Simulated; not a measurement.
## HCl ··· CS2

The pair of HCl (SMILES Cl, atoms 1–2) and CS2 (SMILES S=C=S, atoms 3–5), both closed shells, in one local arrangement (a lower one may exist), relaxed at PBE0-D4/def2-TZVP:

Cl1  (-0.394, 0.119, -2.500)
H2  (0.350, -0.050, -1.466)
S3  (-1.431, 0.268, 1.789)
C4  (0.012, -0.022, 1.326)
S5  (1.463, -0.314, 0.851)
(Å)

Computed with an electronic-structure code (basis: def2-TZVPPD, with def2-QZVPPD for the basis limit); correlated methods freeze the cores. B3LYP uses VWN-RPA correlation. Extrapolation: Hartree–Fock as exp(−7.88 √X), correlation as X^−2.97. Interaction energies count from these two fragments, frozen as in the pair, with the counterpoise correction; negative means bound.

What is the interaction energy by CCSD(T) at an estimated basis limit (MP2 extrapolated from triple and quadruple zeta, plus CCSD(T) − MP2 in triple zeta)? (To be estimated.)

By the calculation: -7.3 kJ/mol. Hartree–Fock alone gives 4.0 kJ/mol at the basis limit, so without correlation the pair would not bind at this distance. It counts from the two fragments frozen as in the pair.

The same quantity by other methods in triple zeta, and each one's difference from that estimate:
| method | E_int (kJ/mol) | difference |
| --- | --- | --- |
| PBE-D4 | -9.6 | -2.3 |
| revPBE-D4 | -8.5 | -1.2 |
| BLYP-D4 | -8.4 | -1.1 |
| r2SCAN-D4 | -7.5 | -0.2 |
| B97M-V | -7.1 | 0.2 |
| PBE0-D4 | -8.5 | -1.1 |
| B3LYP-D4 | -8.2 | -0.9 |
| HSE06-D4 | -8.4 | -1.1 |
| wB97X-V | -6.5 | 0.8 |
| wB97M-V | -6.7 | 0.7 |
| B2PLYP | -3.6 | 3.7 |
| HF | 4.2 | 11.5 |
| MP2 | -8.1 | -0.8 |
| CCSD | -3.7 | 3.6 |
| CCSD(T) | -5.5 | 1.9 |
Differences are method less estimate.

Which atoms make the shortest contact between the fragments?

H2 and S5, 2.58 Å apart.

Basis-set superposition shift (counterpoise-corrected less uncorrected): CCSD(T) 2.3; MP2 2.3; HF 0.2; PBE0-D4 0.3; wB97M-V 0.3 kJ/mol.

The T1 diagnostic stays at or below 0.021.

For scale, one of the runs: CCSD(T)/def2-TZVPPD, 207 basis functions, launched by `dft run in.yaml --threads 4 --pin off --events-out ev --progress --plain --max-ram 9574MiB`. The run took 40 s on 4 CPU threads of an Arm Neoverse V2 (shared host), with 2.5 GiB of host memory at its peak.
